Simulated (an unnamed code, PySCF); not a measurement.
Molecule: P₂, charge 0, multiplicity 3. This triplet is an excited state; the ground state of P₂ is a closed-shell singlet.
Geometry from a B3LYP-D3(BJ)/def2-TZVP (unnamed code) optimisation:
```xyz
2

P      0.0000     0.0000    -1.0351
P      0.0000     0.0000     1.0351
```
Charge 0, spin multiplicity 3.

Total electronic energies in hartree. Conventions: valence correlation only, UHF/UKS for unpaired electrons, spin-orbit terms neglected. No relativistic terms. FCI takes restricted orbitals. Basis-set limits of correlation are two-point, X^-3; Hartree-Fock from the larger set (for Q and 5 zeta extrapolated as (X+1)exp(-9√X)). The bracket is a focal-point correction in the basis named.

The UHF reference is spin-contaminated (<S^2> 0.58 over the pure value in the largest basis). The T1 diagnostic of CCSD in the largest basis is 0.081, which is high, so the coupled-cluster rows are less sure than usual. The program attaches cautions to coupled-cluster runs of this state: large difference, large orbital response, other roots.

| level | program | energy (Eh) |
|---|---|---|
| HF/def2-QZVPP | unnamed code | -681.45392 |
| RI-HF/cc-pV(T+d)Z | unnamed code | -681.44733 |
| PBE/def2-TZVPD | PySCF | -682.31200 |
| revPBE-D4/def2-TZVPD | unnamed code + dftd4 | -682.50485 |
| M06-L-D4/def2-TZVPD | PySCF + dftd4 | -682.60473 |
| r2SCAN/def2-TZVPD | unnamed code | -682.57118 |
| B97M-V/def2-TZVPD | unnamed code | -682.44391 |
| B3LYP-D3(BJ)/def2-TZVPD | unnamed code + dftd3 | -682.66241 |
| B3LYP/def2-TZVPD | unnamed code | -682.65908 |
| PBE0/def2-QZVPP | unnamed code | -682.38420 |
| B2GP-PLYP-D4/def2-TZVPD | unnamed code + dftd4 | -682.28367 |
| MP2/aug-cc-pV(T+d)Z | unnamed code | -681.65457 |
| MP2/def2-QZVPPD | unnamed code | -681.67478 |
| SCS-MP2/STO-3G | unnamed code | -673.76007 |
| SCS-MP2/cc-pV(D+d)Z | unnamed code | -681.57807 |
| SCS-MP2/cc-pV(5+d)Z | unnamed code | -681.68308 |
| CCSD/cc-pV(T+d)Z | unnamed code | -681.69979 |
| CCSD/cc-pVTZ | unnamed code | -681.69703 |
| CCSD(T)/aug-cc-pV(Q+d)Z | unnamed code | -681.74075 |
| FCI/6-31G | unnamed code | -681.43708 |
| RI-MP2/CBS(def2-TZVPPD,def2-QZVPPD)+[CCSD(T)-MP2]/def2-SVPD | unnamed code | -681.7507 |
| RI-MP2/CBS(cc-pV(T+d)Z,cc-pV(Q+d)Z)+[CCSD(T)-MP2]/cc-pV(T+d)Z | unnamed code | -681.7526 |
| CCSD(T)/CBS(cc-pV(Q+d)Z,cc-pV(5+d)Z) | unnamed code | -681.7519 |

Totals of different functionals don't rank their quality; only differences between species are comparable.
